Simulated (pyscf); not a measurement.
Thermochemistry of product channels of HO–Ti(OH)(OH)–OH (SMILES [OH][Ti]([OH])([OH])[OH]) + H• (SMILES [H]) on the doublet surface, in eV, from ωB97M-D3(BJ)/def2-TZVP energies (ideal gas, 1 atm, RRHO with modes under 100 cm⁻¹ raised to 100, one conformer, R ln 2 for chiral ones without a mode under 150 cm⁻¹). Structures and frequencies: ωB97X-D3(BJ)/def2-SVP in PySCF.

| products | ΔE | ΔH(298 K) | ΔG(600 K) | ΔG(900 K) |
|---|---|---|---|---|
| H₂O (SMILES O) + [HO–Ti(OH)–OH]• (SMILES [OH][Ti]([OH])[OH]) | ___ | -0.72 | -1.02 | -1.13 |
| [O–Ti(OH)(OH)–OH]• (SMILES [O][Ti]([OH])([OH])[OH]) + H₂ (SMILES [H][H]) | +0.70 | +0.68 | – | – |

Question: Fill in the missing entry (___).

Answer: 
- H₂O (SMILES O) + [HO–Ti(OH)–OH]• (SMILES [OH][Ti]([OH])[OH]), ΔE: -0.92

The structure of [O–Ti(OH)(OH)–OH]• keeps one imaginary mode (36i cm⁻¹), so it is not a true minimum, and no free energies are given for its channel. These are energies of the channels, which say nothing of barriers. Open-shell species with a d-block atom are single-reference here; other states, and whether the spin sits on metal or ligand, were not checked.
